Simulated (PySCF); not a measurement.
## Highest orbital energy against ionisation energy along group 16

Calculated with PySCF 2.14, no spin-orbit coupling. Each cell gives −ε(HOMO) / ΔSCF in eV; NIST values include spin-orbit coupling, (s) semi-empirical, (t) theoretical.

| species | UHF | LDA | PBE | PBE0 | r2SCAN | NIST (lowest levels) |
| --- | --- | --- | --- | --- | --- | --- |
| O (def2-TZVPPD, non-relativistic) | 14.181 / 12.025 | 7.432 / 13.983 | 7.580 / 14.049 | 9.466 / 13.839 | 7.896 / 13.698 | 13.618 |
| S (def2-TZVPPD, non-relativistic) | 10.312 / 9.233 | 6.164 / 10.568 | 6.151 / 10.435 | 7.414 / 10.407 | 6.411 / 10.379 | 10.360 |
| Se (def2-TZVPPD, non-relativistic) | 9.481 / 8.586 | 5.839 / 9.915 | 5.739 / 9.675 | 6.895 / 9.665 | 6.021 / 9.719 | 9.752 |
| Te (def2-TZVPPD with the def2 core potential (28 electrons), ECP) | 8.466 / 7.725 | 5.382 / 8.987 | 5.248 / 8.719 | 6.266 / 8.720 | 5.479 / 8.728 | 9.010 |
| Po (def2-TZVPPD with the def2 core potential (60 electrons), ECP) | 7.939 / 7.257 | 5.147 / 8.604 | 4.974 / 8.303 | 5.924 / 8.283 | 5.168 / 8.244 | 8.418 |

How far is −ε(HOMO) from ΔSCF on average for each method, and why?

UHF 1.11 eV; LDA -4.42 eV; PBE -4.30 eV; PBE0 -2.99 eV; r2SCAN -3.96 eV. Hartree-Fock orbital energies lack relaxation and so exceed the ΔSCF value; semilocal functionals have convex E(N) from self-interaction, so their HOMO lies far too high; exact exchange moves hybrids part of the way back.

Run times: of two of the runs behind this (PySCF), the shorter needed 0.27 s of wall time and the longer 1.1 s, on one thread of Arm Neoverse V2. The hosts were shared with other jobs. Work shared with other runs, such as the integrals, isn't counted.
